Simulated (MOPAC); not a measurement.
One group Y is varied and pulled off as a radical: football cage [(HSn)11(YSn)O14(OH)6]2+, five-coordinate site. Isolated molecules, 0 K electronic values unless said otherwise. Each species was relaxed from one start; no search for lower structures was made at this level. In the def2 sets, heavy atoms carry core potentials. Strings in code marks are SMILES.

Quantity: electronic energy of homolysis of the metal–ligand bond (relaxed doublet parts, no counterpoise, zero-point or spin–orbit term), in kcal/mol. Semi-empirical values (MOPAC) are differences of heats of formation.

Fragment left after the loss: football cage [(HSn)11(Sn)O14(OH)6]2+, five-coordinate site, radical (charge +2, multiplicity 2). Bound species: n-butyl: football cage [(HSn)11(n-butylSn)O14(OH)6]2+, five-coordinate site (charge +2, multiplicity 1), with this geometry (Å):

```xyz
62

Sn     1.9249    -0.0587    -0.3678
Sn     0.2579     2.7616     0.0711
Sn    -3.0001     2.7886    -0.3900
Sn    -4.6481    -0.0286     0.0227
Sn    -3.0296    -2.8608    -0.4005
Sn     0.2288    -2.8651     0.0645
O      1.1967     1.2708     1.1704
O     -1.5264     2.8534     1.1497
O     -3.8324     1.5385     1.1275
O     -3.8502    -1.6082     1.1226
O     -1.5588    -2.9443     1.1383
O      1.1819    -1.3841     1.1636
Sn     0.5647    -0.0595     2.7278
Sn    -2.3852     1.6587     2.7206
Sn    -2.4027    -1.7493     2.7148
O     -1.4066    -0.0493     1.9079
O     -0.4844     1.5441     3.7295
O     -3.2743    -0.0416     3.7048
O     -0.4844    -1.6825     3.6943
O      1.0718     1.5239    -1.4543
O     -1.2221     2.8601    -1.4716
O     -3.9509     1.2996    -1.4972
O     -3.9644    -1.3575    -1.5020
O     -1.2512    -2.9451    -1.4809
O      1.0547    -1.6304    -1.4583
Sn    -0.3627     1.6584    -3.0405
Sn    -3.3262    -0.0294    -3.0734
Sn    -0.3791    -1.7471    -3.0446
O     -1.3673    -0.0400    -2.2354
O     -2.2613     1.5561    -4.0734
O     -2.2764    -1.6217    -4.0783
O      0.5809    -0.0473    -3.9789
H      1.1008     4.2421     0.2194
H     -3.8481     4.2657    -0.5334
H     -6.3528    -0.0194     0.1444
H     -3.8923    -4.3285    -0.5508
H      1.0591    -4.3529     0.2076
H      1.9742    -0.0647     3.7104
H     -3.1013     2.8951     3.6721
H     -3.1317    -2.9766     3.6681
H     -0.1138     2.1909     4.3601
H     -4.0233    -0.0372     4.3312
H     -0.1833    -2.2218     4.4502
H      0.3418     2.8897    -4.0082
H     -4.7483    -0.0208    -4.0352
H      0.3133    -2.9809    -4.0180
H     -2.6486     2.2377    -4.6560
H     -2.6711    -2.2994    -4.6605
H      0.9707    -0.0479    -4.8746
C      4.0822    -0.0870    -0.3672
C      4.6312    -0.2449     1.0535
C      6.1713    -0.2930     1.0873
C      6.8593     0.9967     0.6389
H      4.3626    -0.9265    -1.0359
H      4.3812     0.8622    -0.8545
H      4.2789     0.5976     1.6892
H      4.2268    -1.1730     1.5104
H      6.4724    -0.5329     2.1290
H      6.5205    -1.1490     0.4692
H      7.9579     0.9168     0.7522
H      6.6650     1.2340    -0.4274
H      6.5271     1.8650     1.2454
```

What is the computed electronic energy of homolysis of the metal–ligand bond (relaxed doublet parts, no counterpoise, zero-point or spin–orbit term) (PM3 // PBE-D3(BJ)/def2-SVP (MOPAC))?

27.0 kcal/mol.
